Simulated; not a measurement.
Input file:

```yaml
crystal:
  periodic: [false, false, false]
  atoms:
    - {symbol: W, position_ang: [0.006457, -0.006349, 0.466607]}
    - {symbol: Si, position_ang: [0.009408, 0.003823, -2.808376]}
    - {symbol: H, position_ang: [-1.237882, 1.100910, 0.341520]}
    - {symbol: H, position_ang: [0.528029, 1.052152, -3.716158]}
    - {symbol: H, position_ang: [-0.729962, -1.101513, -3.477414]}
basis:
  gaussian: {orbitals: def2-SVP}
total_charge: 1
magnetization: {spin_polarized: false}
correlation: {method: ccsdtqp, electrons: all}
```

```sh
$ dft run in.yaml --threads 1 --pin off --events-out ev --progress --plain --max-ram 2393MiB
```

Q: One thing in this input was set wrong on purpose, beside settings that are merely unusual. What is the gravest fault, and what does the program do?

A: A method name that the input doesn't accept. How the run ends: refused.
```
Error: YAML parse error: error: line 13 column 23: unknown variant `ccsdtqp`, expected one of mp2, rpa, ccsd, ccsd_t, bccd, bccd_t, ccsdt, ccsdt_q, ccsdt_q_b, ccsdtq, fci, sc_nevpt2, fic_nevpt4_sd, fic_mrcisd_q, fic_mrcisd_q_relaxed
  --> <input>:13:23
   |
11 | total_charge: 1
12 | magnetization: {spin_polarized: false}
13 | correlation: {method: ccsdtqp, electrons: all}
   |                       ^ unknown variant `ccsdtqp`, expected one of mp2, rpa, ccsd, ccsd_t, bccd, bccd_t, ccsdt, ccsdt_q, ccsdt_q_b, ccsdtq, fci, sc_nevpt2, fic_nevpt4_sd, fic_mrcisd_q, fic_mrcisd_q_relaxed
```

The CCSD(T)/def2-SVP run behind this (5 atoms in its input) lasted 0.03 s of wall time on one thread of AMD EPYC 9R45. The host was shared, so the time is rough. The program was a development build.
